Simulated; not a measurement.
The first iterations of a band of H2O + H5NSi (10 atoms, charge 0, multiplicity 1).

All numbers below come from RKS B3LYP-D4/6-31G*.

* movable images: 5
* climbing image: yes
* spring: 5.0 eV/Å²
* optimiser: quadratic models (default)
* start path: through a guess of the saddle point
* force threshold: 0.05 eV/Å
* iteration limit: 60
* end points: relaxed

Initial state:

```xyz
10
Properties=species:S:1:pos:R:3
Si -0.163 0.384 0.100
N -0.001 -0.015 1.807
H -0.862 -0.102 2.339
H 0.651 0.559 2.335
H 1.202 0.507 -0.458
H -0.899 1.656 -0.170
H -0.920 -0.717 -0.545
O 1.449 -2.455 1.130
H 0.745 -3.086 0.920
H 0.970 -1.719 1.566
```

Final state:

```xyz
10
Properties=species:S:1:pos:R:3
Si 0.034 -0.451 -0.098
N 0.461 0.036 2.235
H -0.331 -0.281 2.791
H 0.658 1.003 2.487
H 1.270 0.369 -0.231
H -1.169 0.371 0.210
H -0.224 -0.885 -1.527
O 0.169 -1.959 0.655
H 0.047 -2.657 -0.005
H 1.259 -0.535 2.505
```

| iteration | highest image above the first end (eV) | largest band force component (eV/Å) |
| --- | --- | --- |
| 1 | 2.852 | 5.547 |
| 2 | 1.452 | 2.291 |
| 3 | 1.174 | 0.921 |
| 4 | 0.948 | 1.035 |
| 5 | 0.696 | 0.661 |

Does the band converge within its limit, and where does its top end?

The run converged. It ended after 15 iterations with the highest image 0.981 eV above the first end. A vibrational analysis at the climbing image gives one clearly imaginary mode, 1087i cm⁻¹: a first-order saddle point. The orbitals stay closed-shell, which can raise the energy where a bond breaks towards radicals; this wasn't checked here.

Run time: 3.4 min on 1 thread of AMD EPYC 7R43 64-Core Processor (Zen 3) (shared host), peak memory 0.14 GiB.
